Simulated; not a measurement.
A first, cheap relaxation of `C=C(C)CS`.

```yaml
crystal:
  periodic: [false, false, false]
  atoms:
    - {symbol: C, position_ang: [-0.504500, 0.369500, 1.442100]}
    - {symbol: C, position_ang: [-0.285100, -0.015500, 0.183900]}
    - {symbol: C, position_ang: [-1.135100, 0.439200, -1.007100]}
    - {symbol: C, position_ang: [0.892200, -0.993700, -0.099400]}
    - {symbol: S, position_ang: [2.258800, -0.179000, -0.833600]}
    - {symbol: H, position_ang: [-1.359000, 1.131400, 1.626400]}
    - {symbol: H, position_ang: [0.051000, 0.081400, 2.291100]}
    - {symbol: H, position_ang: [-1.510300, -0.409000, -1.503400]}
    - {symbol: H, position_ang: [-1.915100, 1.119800, -0.650600]}
    - {symbol: H, position_ang: [-0.482100, 0.981700, -1.691500]}
    - {symbol: H, position_ang: [1.132000, -1.504800, 0.844100]}
    - {symbol: H, position_ang: [0.485900, -1.776000, -0.762700]}
    - {symbol: H, position_ang: [2.392000, 0.720100, 0.175800]}
basis:
  gaussian: {orbitals: def2-SVP}
hamiltonian: {xc: pbe, dispersion: d4}
relax: {f_tol: 0.03, max_steps: 200}
```

```sh
$ dft run in.yaml --threads 4 --pin off --events-out ev --progress --plain --max-ram 10444MiB
```

It prints (some lines left out):

```
Functional definition: PBE
mean field -15095.86811236 eV, -554.7629207822 hartree, gradient 5.5e-5 eV, S^2 0.000000; 0 other end points of the search recorded, 0 dependent functions left out
relax step   1: F+E_penalty+E_count = -15096.15443818 eV  Δ(F+E_penalty+E_count) = +0.000e0 eV  max|allowed force component| = 2.626e0 eV/Å  Δτ_max = 0.0000 Å  (29 SCF iters, accepted)
mean field -15096.15750380 eV, -554.7735557217 hartree, gradient 2.7e-5 eV, S^2 0.000000; 0 other end points of the search recorded, 0 dependent functions left out
relax step   2: F+E_penalty+E_count = -15096.44268429 eV  Δ(F+E_penalty+E_count) = -2.882e-1 eV  max|allowed force component| = 1.479e0 eV/Å  Δτ_max = 0.1125 Å  (30 SCF iters, accepted)
mean field -15096.22448918 eV, -554.7760173890 hartree, gradient 2.7e-5 eV, S^2 0.000000; 0 other end points of the search recorded, 0 dependent functions left out
relax step   3: F+E_penalty+E_count = -15096.50772298 eV  Δ(F+E_penalty+E_count) = -6.504e-2 eV  max|allowed force component| = 4.276e-1 eV/Å  Δτ_max = 0.1048 Å  (30 SCF iters, accepted)
mean field -15096.19514938 eV, -554.7749391710 hartree, gradient 8.0e-6 eV, S^2 0.000000; 0 other end points of the search recorded, 0 dependent functions left out
relax step   4: F+E_penalty+E_count = -15096.48100078 eV  Δ(F+E_penalty+E_count) = +2.672e-2 eV  max|allowed force component| = 8.542e-1 eV/Å  Δτ_max = 0.2000 Å  (30 SCF iters, rejected (line search))
mean field -15096.24439410 eV, -554.7767488813 hartree, gradient 2.5e-5 eV, S^2 0.000000; 0 other end points of the search recorded, 0 dependent functions left out
relax step   5: F+E_penalty+E_count = -15096.52758641 eV  Δ(F+E_penalty+E_count) = -1.986e-2 eV  max|allowed force component| = 2.040e-1 eV/Å  Δτ_max = 0.0967 Å  (30 SCF iters, accepted)
mean field -15096.24701926 eV, -554.7768453541 hartree, gradient 2.5e-5 eV, S^2 0.000000; 0 other end points of the search recorded, 0 dependent functions left out
relax step   6: F+E_penalty+E_count = -15096.53034652 eV  Δ(F+E_penalty+E_count) = -2.760e-3 eV  max|allowed force component| = 6.370e-2 eV/Å  Δτ_max = 0.0228 Å  (31 SCF iters, accepted)
mean field -15096.24722896 eV, -554.7768530606 hartree, gradient 2.5e-5 eV, S^2 0.000000; 0 other end points of the search recorded, 0 dependent functions left out
relax step   7: F+E_penalty+E_count = -15096.53058019 eV  Δ(F+E_penalty+E_count) = -2.337e-4 eV  max|allowed force component| = 5.425e-2 eV/Å  Δτ_max = 0.0146 Å  (32 SCF iters, accepted)
mean field -15096.24738032 eV, -554.7768586228 hartree, gradient 2.3e-5 eV, S^2 0.000000; 0 other end points of the search recorded, 0 dependent functions left out
relax step   8: F+E_penalty+E_count = -15096.53078710 eV  Δ(F+E_penalty+E_count) = -2.069e-4 eV  max|allowed force component| = 1.727e-2 eV/Å  Δτ_max = 0.0055 Å  (23 SCF iters, accepted)
mean field -15096.24738032 eV, -554.7768586228 hartree, gradient 2.3e-5 eV, S^2 0.000000; 1 other end points of the search recorded, 0 dependent functions left out
Total energy: -15096.53081971 eV, -554.7872748282 hartree
Atom 0 at    -0.617647     0.347492     1.487538 Å, force    -0.009590     0.013600     0.011965 eV/Å
Atom 1 at    -0.313411    -0.023174     0.225445 Å, force     0.015960    -0.010264     0.009097 eV/Å
Atom 2 at    -1.063789     0.473425    -0.980177 Å, force    -0.012583     0.001413    -0.017270 eV/Å
Atom 3 at     0.831297    -0.970016    -0.033445 Å, force    -0.003693    -0.005795     0.001891 eV/Å
Atom 4 at     2.230204    -0.204469    -0.968849 Å, force     0.002004     0.000100     0.000252 eV/Å
Atom 5 at    -1.446633     1.042202     1.697713 Å, force     0.005416    -0.006119    -0.001991 eV/Å
Atom 6 at    -0.050205    -0.034779     2.351824 Å, force    -0.002201    -0.001261    -0.009983 eV/Å
Atom 7 at    -1.556870    -0.369991    -1.511879 Å, force     0.003570     0.003468     0.002835 eV/Å
Atom 8 at    -1.840276     1.213969    -0.709866 Å, force     0.001157    -0.001969     0.002230 eV/Å
Atom 9 at    -0.362695     0.935160    -1.706723 Å, force     0.001455     0.001247     0.004262 eV/Å
Atom 10 at     1.213920    -1.410397     0.908419 Å, force     0.000798     0.003951    -0.005125 eV/Å
Atom 11 at     0.514733    -1.806873    -0.692325 Å, force    -0.003784    -0.001678     0.001773 eV/Å
Atom 12 at     2.482071     0.772550    -0.052576 Å, force     0.001493     0.003306     0.000064 eV/Å
Dipole moment:    -0.154932     0.004489     0.150726 e Å
```

It took 9 s on 4 threads of an Arm Neoverse V2 on a shared host, with 0.16 GiB of host memory at the peak.
